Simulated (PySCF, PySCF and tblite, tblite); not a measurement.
# C₃H₇N: conformers and averaged spectra

Which conformers does C₃H₇N (`NC1CC1`) populate, and what do their averaged NMR parameters look like?

Programs: PySCF 2.14.0 with density-fitted response routines of our own, and tblite 0.8.0. All values are computed, except where a source is named. Atoms count from 0 throughout.

## Step 1: The starting structure

11 atoms, charge 0, multiplicity 1; geometry from: MMFF94s geometry.

Bonds of the start (Å): C1–C2 1.48, C1–C3 1.50, C1–H6 1.10, C2–C3 1.50, C2–H7 1.09, C2–H8 1.08, C3–H10 1.08, C3–H9 1.10, N0–C1 1.46, N0–H4 1.02, N0–H5 1.02.

## Step 2: GFN2-xTB relaxation, conformer 1

What the job is given:

```
{"job": {"xc": "GFN2-xTB", "basis": "xTB", "kind": "relax"}, "charge": 0, "multiplicity": 1}
N      1.616600    -0.052400    -0.251000
C      0.350100    -0.209400     0.466300
C     -0.801000     0.673600     0.162700
C     -0.842800    -0.764300    -0.245000
H      2.160200     0.704100     0.160800
H      1.442100     0.209400    -1.225000
H      0.477000    -0.506800     1.512600
H     -1.437300     0.996200     0.985500
H     -0.705900     1.411600    -0.626600
H     -1.496300    -1.439500     0.323200
H     -0.757400    -1.019900    -1.289500
```

Run with:

```sh
> OMP_NUM_THREADS=1 python ens_run.py task.json out
```

The driver reads the study from task.json and runs its stages one after another.

Log:

```text
step      E/eV     max force
  0    -350.17080    1.073
  1    -350.19692    0.485
  2    -350.20483    0.338
  3    -350.21171    0.187
  4    -350.21395    0.143
  5    -350.21661    0.128
  6    -350.21784    0.099
  7    -350.21862    0.058
  8    -350.21905    0.054
  9    -350.21943    0.055
 10    -350.21973    0.050
 11    -350.22002    0.063
 12    -350.22032    0.056
 13    -350.22059    0.042
 14    -350.22080    0.036
 15    -350.22080    0.036
 16    -350.22088    0.032
 17    -350.22105    0.027
 18    -350.22109    0.020
 19    -350.22117    0.021
 20    -350.22122    0.023
 21    -350.22126    0.014
 22    -350.22128    0.012
 23    -350.22132    0.015
 24    -350.22134    0.017
 25    -350.22137    0.014
 26    -350.22138    0.014
 27    -350.22140    0.011
 28    -350.22141    0.013
 29    -350.22143    0.011
 30    -350.22144    0.007
 31    -350.22144    0.005
 32    -350.22144    0.005
 33    -350.22144    0.004
```

The energy fell by 0.051 eV, and the atoms moved 0.04 Å (root mean square).

GFN2-xTB relaxation, conformer 2:

What the job is given:

```
{"job": {"xc": "GFN2-xTB", "basis": "xTB", "kind": "relax"}, "charge": 0, "multiplicity": 1}
N      1.478900     0.315200     0.453700
C      0.232600    -0.400900     0.160700
C     -1.064800     0.293100     0.368100
C     -0.579900     0.005500    -1.030100
H      2.251000    -0.083500    -0.055800
H      1.710100     0.241700     1.438700
H      0.261900    -1.463900     0.403900
H     -1.902400    -0.276900     0.746600
H     -1.059000     1.326800     0.693100
H     -1.083000    -0.783600    -1.578200
H     -0.240000     0.829000    -1.626800
```

Log:

```text
step      E/eV     max force
  0    -350.14828    1.110
  1    -350.16689    0.263
  2    -350.16945    0.166
  3    -350.17233    0.138
  4    -350.17457    0.150
  5    -350.17646    0.138
  6    -350.17782    0.116
  7    -350.17909    0.085
  8    -350.18005    0.103
  9    -350.18080    0.081
 10    -350.18139    0.069
 11    -350.18186    0.066
 12    -350.18219    0.052
 13    -350.18242    0.049
 14    -350.18259    0.031
 15    -350.18259    0.031
 16    -350.18265    0.026
 17    -350.18274    0.023
 18    -350.18277    0.024
 19    -350.18283    0.021
 20    -350.18286    0.018
 21    -350.18288    0.012
 22    -350.18290    0.012
 23    -350.18291    0.011
 24    -350.18292    0.009
 25    -350.18293    0.006
 26    -350.18293    0.006
 27    -350.18293    0.005
 28    -350.18294    0.005
 29    -350.18294    0.005
 30    -350.18294    0.005
 31    -350.18294    0.003
```

Relaxing gained 0.035 eV and moved the atoms by 0.04 Å on average (rms).

## Step 3: Shieldings, conformer 1: KT3/pcSseg-1 in chloroform

What the job is given:

```
{"job": {"xc": "KT3", "basis": "pcSseg-1", "solvent": "chloroform", "kind": "nmr", "pop": true}, "charge": 0, "multiplicity": 1}
N      1.602389    -0.066944    -0.239281
C      0.357902    -0.190993     0.459088
C     -0.832963     0.687304     0.168137
C     -0.833833    -0.761345    -0.237799
H      2.169421     0.671195     0.165783
H      1.442391     0.156450    -1.215761
H      0.519569    -0.477017     1.492198
H     -1.467011     0.995202     0.985195
H     -0.742052     1.427036    -0.614421
H     -1.468968    -1.447929     0.299815
H     -0.741421    -0.990288    -1.288918
```

Log:

```text
coarse grid: 8664 points
cycle   1  E = -175.9052284494  dE =  3.863e-01  |g| = 5.017e-01  |ddm| = 2.830e+00
cycle   2  E = -175.8342121250  dE =  7.102e-02  |g| = 7.403e-01  |ddm| = 1.206e+00
cycle   3  E = -175.9718771484  dE = -1.377e-01  |g| = 4.378e-02  |ddm| = 7.521e-01
cycle   4  E = -175.9722134295  dE = -3.363e-04  |g| = 2.076e-02  |ddm| = 5.906e-02
cycle   5  E = -175.9723115495  dE = -9.812e-05  |g| = 5.019e-03  |ddm| = 2.169e-02
cycle   6  E = -175.9723174218  dE = -5.872e-06  |g| = 9.579e-04  |ddm| = 5.413e-03
final grid: 82224 points
cycle   7  E = -175.9594588100  dE = -1.614e-04  |g| = 3.975e-03  |ddm| = 4.312e-02
cycle   8  E = -175.9594549847  dE =  3.825e-06  |g| = 5.663e-03  |ddm| = 7.275e-03
cycle   9  E = -175.9594615900  dE = -6.605e-06  |g| = 6.109e-04  |ddm| = 4.803e-03
cycle  10  E = -175.9594616585  dE = -6.857e-08  |g| = 2.371e-04  |ddm| = 6.399e-04
cycle  11  E = -175.9594616724  dE = -1.383e-08  |g| = 5.381e-05  |ddm| = 2.358e-04
cycle  12  E = -175.9594616730  dE = -6.817e-10  |g| = 6.387e-06  |ddm| = 5.392e-05
converged SCF energy = -175.9594616730

GIAO shielding tensors (ppm)
atom      isotropic    diamagn.    paramagn.     s11        s22        s33       span
  0 N      216.866     314.136     -97.270    172.011    226.191    252.397     80.386
  1 C      153.812     246.865     -93.053    114.401    138.484    208.550     94.148
  2 C      174.111     252.049     -77.938    139.743    169.645    212.944     73.201
  3 C      177.729     250.972     -73.243    150.620    171.673    210.893     60.273
  4 H       30.418      30.818      -0.400     23.457     27.862     39.935     16.478
  5 H       31.796      32.203      -0.406     25.003     30.321     40.064     15.060
  6 H       29.500      30.820      -1.320     22.999     28.157     37.344     14.345
  7 H       31.294      31.127       0.167     25.668     27.545     40.670     15.002
  8 H       31.981      31.835       0.146     26.729     29.822     39.392     12.663
  9 H       31.156      30.492       0.664     25.585     27.226     40.658     15.072
 10 H       31.542      31.351       0.191     26.494     29.207     38.927     12.433
```

Wall time 6.7 s (1 thread of Arm Neoverse V1, shared host); peak memory 0.46 GiB.

This run: HOMO -5.06 eV, LUMO 0.78 eV; dipole 1.28 D.

## Step 4: Single-point energy, conformer 1: PBE0/def2-SVP in chloroform

Changed since step 3:

```diff
@@ -1,2 +1,2 @@
-{"job": {"xc": "KT3", "basis": "pcSseg-1", "solvent": "chloroform", "kind": "nmr", "pop": true}, "charge": 0, "multiplicity": 1}
+{"job": {"xc": "PBE0", "basis": "def2-SVP", "solvent": "chloroform", "kind": "sp"}, "charge": 0, "multiplicity": 1}
 N      1.602389    -0.066944    -0.239281
```

Log:

```text
coarse grid: 8664 points
cycle   1  E = -172.8618091240  dE =  4.598e-01  |g| = 3.554e-01  |ddm| = 3.275e+00
cycle   2  E = -172.8603943091  dE =  1.415e-03  |g| = 3.777e-01  |ddm| = 7.163e-01
cycle   3  E = -172.8940110859  dE = -3.362e-02  |g| = 2.537e-02  |ddm| = 3.694e-01
cycle   4  E = -172.8941207778  dE = -1.097e-04  |g| = 1.100e-02  |ddm| = 3.496e-02
cycle   5  E = -172.8941452135  dE = -2.444e-05  |g| = 4.217e-03  |ddm| = 1.404e-02
cycle   6  E = -172.8941493711  dE = -4.158e-06  |g| = 2.625e-04  |ddm| = 4.240e-03
final grid: 82224 points
cycle   7  E = -172.9151460867  dE = -2.507e-05  |g| = 7.001e-03  |ddm| = 2.868e-02
cycle   8  E = -172.9151433152  dE =  2.772e-06  |g| = 7.871e-03  |ddm| = 1.468e-02
cycle   9  E = -172.9151587728  dE = -1.546e-05  |g| = 2.226e-04  |ddm| = 7.713e-03
cycle  10  E = -172.9151587808  dE = -8.007e-09  |g| = 1.305e-04  |ddm| = 3.926e-04
cycle  11  E = -172.9151587849  dE = -4.025e-09  |g| = 2.729e-05  |ddm| = 1.437e-04
cycle  12  E = -172.9151587850  dE = -1.691e-10  |g| = 5.120e-06  |ddm| = 3.302e-05
converged SCF energy = -172.9151587850
```

It took 2.5 s on 1 thread of Arm Neoverse V1, shared host; peak memory 0.49 GiB.

In short: HOMO -6.20 eV, LUMO 2.22 eV; dipole 1.34 D.

## Step 5: Shieldings, conformer 2: KT3/pcSseg-1 in chloroform

What the job is given:

```
{"job": {"xc": "KT3", "basis": "pcSseg-1", "solvent": "chloroform", "kind": "nmr", "pop": false}, "charge": 0, "multiplicity": 1}
N      1.438214     0.315766     0.440067
C      0.238581    -0.426172     0.173168
C     -1.062812     0.290947     0.368470
C     -0.571511    -0.006628    -1.015951
H      2.219593    -0.056086    -0.089484
H      1.676300     0.276921     1.425505
H      0.251680    -1.494015     0.407186
H     -1.905775    -0.263411     0.751613
H     -1.011211     1.313941     0.704818
H     -1.073340    -0.767563    -1.593763
H     -0.194294     0.818970    -1.597592
```

Log:

```text
coarse grid: 8664 points
cycle   1  E = -175.9066203770  dE =  3.872e-01  |g| = 5.074e-01  |ddm| = 2.825e+00
cycle   2  E = -175.8226413016  dE =  8.398e-02  |g| = 7.785e-01  |ddm| = 1.297e+00
cycle   3  E = -175.9746378494  dE = -1.520e-01  |g| = 4.034e-02  |ddm| = 8.288e-01
cycle   4  E = -175.9748973441  dE = -2.595e-04  |g| = 2.252e-02  |ddm| = 5.502e-02
cycle   5  E = -175.9750134883  dE = -1.161e-04  |g| = 4.079e-03  |ddm| = 2.254e-02
cycle   6  E = -175.9750173834  dE = -3.895e-06  |g| = 4.954e-04  |ddm| = 4.192e-03
final grid: 82224 points
cycle   7  E = -175.9622767651  dE = -1.579e-04  |g| = 3.148e-03  |ddm| = 4.006e-02
cycle   8  E = -175.9622753057  dE =  1.459e-06  |g| = 3.794e-03  |ddm| = 5.361e-03
cycle   9  E = -175.9622783736  dE = -3.068e-06  |g| = 6.924e-04  |ddm| = 3.853e-03
cycle  10  E = -175.9622784716  dE = -9.796e-08  |g| = 1.753e-04  |ddm| = 7.105e-04
cycle  11  E = -175.9622784788  dE = -7.253e-09  |g| = 5.938e-05  |ddm| = 1.984e-04
cycle  12  E = -175.9622784797  dE = -8.458e-10  |g| = 4.091e-06  |ddm| = 5.617e-05
converged SCF energy = -175.9622784797

GIAO shielding tensors (ppm)
atom      isotropic    diamagn.    paramagn.     s11        s22        s33       span
  0 N      215.164     313.107     -97.943    184.978    208.736    251.780     66.802
  1 C      156.181     247.273     -91.091    126.993    131.422    210.130     83.138
  2 C      175.532     250.597     -75.066    145.188    171.646    209.761     64.574
  3 C      175.442     250.616     -75.175    145.002    171.603    209.720     64.718
  4 H       30.219      30.559      -0.339     22.966     27.582     40.110     17.143
  5 H       30.218      30.570      -0.352     22.962     27.595     40.098     17.136
  6 H       28.978      31.151      -2.173     21.334     28.107     37.493     16.158
  7 H       31.304      30.660       0.643     25.783     27.280     40.848     15.066
  8 H       31.564      30.885       0.679     26.364     28.956     39.371     13.007
  9 H       31.304      30.661       0.644     25.781     27.284     40.848     15.067
 10 H       31.564      30.883       0.681     26.363     28.958     39.370     13.007
```

It took 4.9 s on 1 thread of Arm Neoverse V1, shared host; peak memory 0.49 GiB.

This run: HOMO -5.49 eV, LUMO 0.74 eV; dipole 1.49 D.

## Step 6: Single-point energy, conformer 2: PBE0/def2-SVP in chloroform

Changed since step 5:

```diff
@@ -1,2 +1,2 @@
-{"job": {"xc": "KT3", "basis": "pcSseg-1", "solvent": "chloroform", "kind": "nmr", "pop": false}, "charge": 0, "multiplicity": 1}
+{"job": {"xc": "PBE0", "basis": "def2-SVP", "solvent": "chloroform", "kind": "sp"}, "charge": 0, "multiplicity": 1}
 N      1.438214     0.315766     0.440067
```

Log:

```text
coarse grid: 8664 points
cycle   1  E = -172.8641853812  dE =  4.601e-01  |g| = 3.597e-01  |ddm| = 3.261e+00
cycle   2  E = -172.8594595182  dE =  4.726e-03  |g| = 3.998e-01  |ddm| = 7.471e-01
cycle   3  E = -172.8971622020  dE = -3.770e-02  |g| = 2.243e-02  |ddm| = 3.980e-01
cycle   4  E = -172.8972386768  dE = -7.647e-05  |g| = 1.172e-02  |ddm| = 3.272e-02
cycle   5  E = -172.8972681871  dE = -2.951e-05  |g| = 3.398e-03  |ddm| = 1.393e-02
cycle   6  E = -172.8972708688  dE = -2.682e-06  |g| = 1.451e-04  |ddm| = 3.174e-03
final grid: 82224 points
cycle   7  E = -172.9182755727  dE = -2.192e-05  |g| = 6.995e-03  |ddm| = 2.363e-02
cycle   8  E = -172.9182720533  dE =  3.519e-06  |g| = 8.087e-03  |ddm| = 1.467e-02
cycle   9  E = -172.9182880156  dE = -1.596e-05  |g| = 2.695e-04  |ddm| = 7.801e-03
cycle  10  E = -172.9182880278  dE = -1.223e-08  |g| = 1.480e-04  |ddm| = 3.967e-04
cycle  11  E = -172.9182880328  dE = -5.019e-09  |g| = 2.169e-05  |ddm| = 1.605e-04
cycle  12  E = -172.9182880329  dE = -1.089e-10  |g| = 2.724e-06  |ddm| = 2.986e-05
converged SCF energy = -172.9182880329
```

Run time: 2.4 s. Hardware: 1 thread of Arm Neoverse V1, shared host; peak memory 0.49 GiB.

In short: HOMO -6.67 eV, LUMO 2.19 eV; dipole 1.53 D.

## Step 7: Couplings, conformer 1: B3LYP/pcJ-1

What the job is given:

```
{"job": {"xc": "B3LYP", "basis": "pcJ-1", "kind": "j"}, "charge": 0, "multiplicity": 1}
N      1.602389    -0.066944    -0.239281
C      0.357902    -0.190993     0.459088
C     -0.832963     0.687304     0.168137
C     -0.833833    -0.761345    -0.237799
H      2.169421     0.671195     0.165783
H      1.442391     0.156450    -1.215761
H      0.519569    -0.477017     1.492198
H     -1.467011     0.995202     0.985195
H     -0.742052     1.427036    -0.614421
H     -1.468968    -1.447929     0.299815
H     -0.741421    -0.990288    -1.288918
```

Log:

```text
coarse grid: 8664 points
cycle   1  E = -173.1758531733  dE =  4.463e-01  |g| = 4.479e-01  |ddm| = 2.487e+00
cycle   2  E = -173.1547274792  dE =  2.113e-02  |g| = 5.530e-01  |ddm| = 8.368e-01
cycle   3  E = -173.2246869305  dE = -6.996e-02  |g| = 3.970e-02  |ddm| = 4.650e-01
cycle   4  E = -173.2248805657  dE = -1.936e-04  |g| = 2.232e-02  |ddm| = 4.823e-02
cycle   5  E = -173.2249815600  dE = -1.010e-04  |g| = 6.725e-03  |ddm| = 2.151e-02
cycle   6  E = -173.2249913737  dE = -9.814e-06  |g| = 7.151e-04  |ddm| = 6.028e-03
final grid: 82224 points
cycle   7  E = -173.2561184881  dE = -7.550e-05  |g| = 6.086e-03  |ddm| = 1.968e-02
cycle   8  E = -173.2561135166  dE =  4.971e-06  |g| = 7.620e-03  |ddm| = 1.099e-02
cycle   9  E = -173.2561275299  dE = -1.401e-05  |g| = 2.444e-04  |ddm| = 6.213e-03
cycle  10  E = -173.2561275332  dE = -3.268e-09  |g| = 1.944e-04  |ddm| = 3.926e-04
cycle  11  E = -173.2561275415  dE = -8.373e-09  |g| = 3.822e-05  |ddm| = 1.735e-04
cycle  12  E = -173.2561275418  dE = -3.020e-10  |g| = 8.096e-06  |ddm| = 3.388e-05
converged SCF energy = -173.2561275418

Indirect spin-spin couplings (Hz)
  i      j    bonds     total        FC       PSO       DSO        SD
  0 N    1 C    1     -5.544    -5.201     0.296    -0.084    -0.556
  0 N    2 C    2      0.982     0.710     0.205     0.023     0.045
  0 N    3 C    2     -1.747    -1.860     0.070     0.016     0.027
  0 N    4 H    1    -67.079   -63.779    -2.845    -0.246    -0.209
  0 N    5 H    1    -67.603   -64.184    -2.927    -0.266    -0.226
  0 N    6 H    2     -6.772    -6.712    -0.170     0.110     0.000
  0 N    7 H    3      0.403     0.356    -0.138     0.203    -0.018
  0 N    8 H    3     -2.206    -2.251    -0.034     0.038     0.041
  0 N    9 H    3     -2.572    -2.603    -0.152     0.190    -0.008
  0 N   10 H    3     -2.294    -2.256    -0.087     0.009     0.040
  1 C    2 C    1     13.010    13.899    -1.093     0.204         -
  1 C    3 C    1     19.845    20.819    -1.180     0.206         -
  1 C    4 H    2     -2.186    -2.109     0.273    -0.350         -
  1 C    5 H    2     -4.097    -4.181     0.433    -0.349         -
  1 C    6 H    1    176.404   175.110     0.224     1.069         -
  1 C    7 H    2     -0.772    -0.860     0.381    -0.293         -
  1 C    8 H    2     -2.555    -2.645     0.377    -0.286         -
  1 C    9 H    2     -1.270    -1.331     0.357    -0.296         -
  1 C   10 H    2     -3.311    -3.379     0.357    -0.289         -
  2 C    3 C    1     12.903    12.989    -0.254     0.167         -
  2 C    4 H    3      0.541     0.607     0.189    -0.255         -
  2 C    5 H    3      1.529     1.537     0.032    -0.039         -
  2 C    6 H    2      2.264     2.271     0.321    -0.328         -
  2 C    7 H    1    163.038   161.375     0.877     0.787         -
  2 C    8 H    1    164.286   162.591     0.876     0.820         -
  2 C    9 H    2     -2.675    -2.902     0.613    -0.386         -
  2 C   10 H    2     -1.962    -2.132     0.532    -0.363         -
  3 C    4 H    3     10.393    10.443     0.570    -0.621         -
  3 C    5 H    3      2.203     2.202    -0.013     0.014         -
  3 C    6 H    2     -1.397    -1.397     0.339    -0.339         -
  3 C    7 H    2     -2.480    -2.699     0.602    -0.383         -
  3 C    8 H    2     -1.794    -1.974     0.537    -0.358         -
  3 C    9 H    1    166.452   164.855     0.804     0.793         -
  3 C   10 H    1    163.309   161.647     0.832     0.829         -
  4 H    5 H    2     -8.407    -9.126     5.227    -4.509         -
  4 H    6 H    3      1.721     1.879     0.765    -0.923         -
  4 H    7 H    4     -0.466    -0.324     1.177    -1.319         -
  4 H    8 H    4     -0.215    -0.039     0.288    -0.465         -
  4 H    9 H    4      1.270     1.382     2.137    -2.249         -
  4 H   10 H    4     -0.764    -0.644     2.001    -2.121         -
  5 H    6 H    3     14.995    15.112     3.695    -3.812         -
  5 H    7 H    4     -0.492    -0.357     1.794    -1.930         -
  5 H    8 H    4     -0.323    -0.319    -1.176     1.171         -
  5 H    9 H    4     -0.319    -0.214     1.759    -1.864         -
  5 H   10 H    4     -0.327    -0.407    -1.481     1.561         -
  6 H    7 H    3      6.847     6.914     0.299    -0.366         -
  6 H    8 H    3      4.204     4.288     2.764    -2.848         -
  6 H    9 H    3      9.195     9.275     0.288    -0.368         -
  6 H   10 H    3      4.487     4.579     2.788    -2.880         -
  7 H    8 H    2     -6.536    -6.735     3.256    -3.058         -
  7 H    9 H    3     11.096    11.145     0.491    -0.539         -
  7 H   10 H    3      6.866     6.906     2.813    -2.853         -
  8 H    9 H    3      6.828     6.860     2.818    -2.850         -
  8 H   10 H    3     11.477    11.516     0.339    -0.379         -
  9 H   10 H    2     -7.182    -7.359     3.225    -3.049         -
```

Wall time 16 s (1 thread of Arm Neoverse V1, shared host); peak memory 0.76 GiB.

In short: HOMO -6.06 eV, LUMO 1.32 eV; dipole 1.21 D.

(Part 1 of 2 ends here.)
